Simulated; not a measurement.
Isolated molecules relaxed with PBE0-D4/def2-TZVP; ΔE leaves out vibrations. CCSD(T)/CBS adds triple-zeta CCSD(T) − MP2 to the extrapolated MP2 energy (def2 sets, frozen cores). This one scheme is used for every species. DFT in def2-TZVPP. HSE06 is defined as in plane-wave codes. Each species was taken in one conformer, which may not be the lowest.

Consider the hydrogenolysis of a C–S bond: `CCC(=S)S` + H₂ → `CCC=S` + H₂S.

```csv
level,ΔE (kJ/mol),difference from CCSD(T)/CBS
LDA (SPW92),-3.8,23.8
BLYP-D4,-12.8,14.8
r2SCANh-D4,-16.0,11.6
r2SCAN0-D4,-21.1,6.5
HSE06-D4,-19.5,8.1
ωB97X-V,-29.3,-1.7
PBE,-18.0,9.6
PBE0,-27.3,0.3
r2SCANh,-18.3,9.3
HSE06,-26.7,0.9
RPA@PBE/def2-TZVPP,-33.1,-5.5
CCSD/def2-SVP,-41.7,-14.1
HF/def2-TZVPP,-67.3,-39.7
CCSD/def2-TZVPP,-42.4,-14.8
HF/CBS(def2),-68.2,-40.6
CCSD/CBS(def2),-37.8,-10.2
CCSD(T)/CBS,-27.6,0
```

Largest T1 diagnostic among the species: 0.015.

The D4 term adds +14.6 kJ/mol with B3LYP and +7.6 kJ/mol with PBE0; it sums over pairs of atoms, weighted by their polarisabilities, and B3LYP, whose exchange is more repulsive, gets the larger term. From r2SCAN to r2SCAN0 (25 % exact exchange), in def2-TZVPP and without D4, ΔE moves by −9.2 kJ/mol.

CCSD(T)/CBS has its own doubt, a few kJ/mol and more with outer-core shells, so smaller differences from it don't rank the levels.

B3LYP here is the variant with VWN-RPA as its local correlation; programs differ in this.

Wall times of runs on species here (2 to 11 atoms): BLYP-D4/def2-TZVPP single point (4 runs), 0.1 to 2.1 s each; r2SCAN0-D4/def2-TZVPP single point (4 runs), 0.15 to 4.6 s each; wB97X-V/def2-TZVPP single point (4 runs), 0.15 to 7.5 s each; PBE0-D4/def2-TZVP vibrational analysis (4 runs), 0.15 s to 2.3 min each. They ran on 2 to 4 threads of AMD EPYC 7B13 or Arm Neoverse V2 (where recorded). Some hosts were shared with other jobs. The program was a development build.
